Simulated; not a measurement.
`OC/C(F)=C/Cl` + `NCN` → `NCNCO` + `F/C=C/Cl`  (substitution at a C–C bond)

Isolated molecules relaxed with PBE0-D4/def2-TZVP; ΔE leaves out vibrations. CCSD(T)/CBS adds triple-zeta CCSD(T) − MP2 to the extrapolated MP2 energy (def2 sets, frozen cores). Double bonds are as drawn, so ΔE can hold a change between cis and trans. DFT in def2-TZVPP. Each species was taken in one conformer, which may not be the lowest.

Task: Is it downhill or uphill in electronic energy at CCSD(T)/CBS, and by how much? (Best estimate.)

Result: The calculation gave: Uphill: ΔE = +17.0 kJ/mol.

Task: What do these levels give: r2SCAN-D4, PBE0-D4, ωB97X-V, B2PLYP, PBE, r2SCAN, PBE0, HF/def2-TZVPP, SCS-MP2/def2-TZVPP, MP2/def2-QZVPP, HF/CBS(def2), MP2/CBS(def2)? (Best estimate.)

Result: The calculation gave: r2SCAN-D4 18.5, PBE0-D4 17.4, ωB97X-V 14.5, B2PLYP 16.4, PBE 17.4, r2SCAN 18.8, PBE0 18.3, HF/def2-TZVPP 17.0, SCS-MP2/def2-TZVPP 16.2, MP2/def2-QZVPP 18.3, HF/CBS(def2) 17.7, MP2/CBS(def2) 18.9 kJ/mol.

Largest T1 diagnostic among the species: 0.011.

Wall-clock times of runs on species here (6 to 13 atoms): PBE0-D4/def2-TZVPP single point (4 runs), 1.7 to 4.5 s each; CCSD(T)/def2-TZVPP single point (4 runs), 25 s to 6.1 min each. They ran on 2 to 4 threads of Arm Neoverse N1 or Arm Neoverse V1 (where recorded). Some hosts were shared with other jobs. The program was a development build.
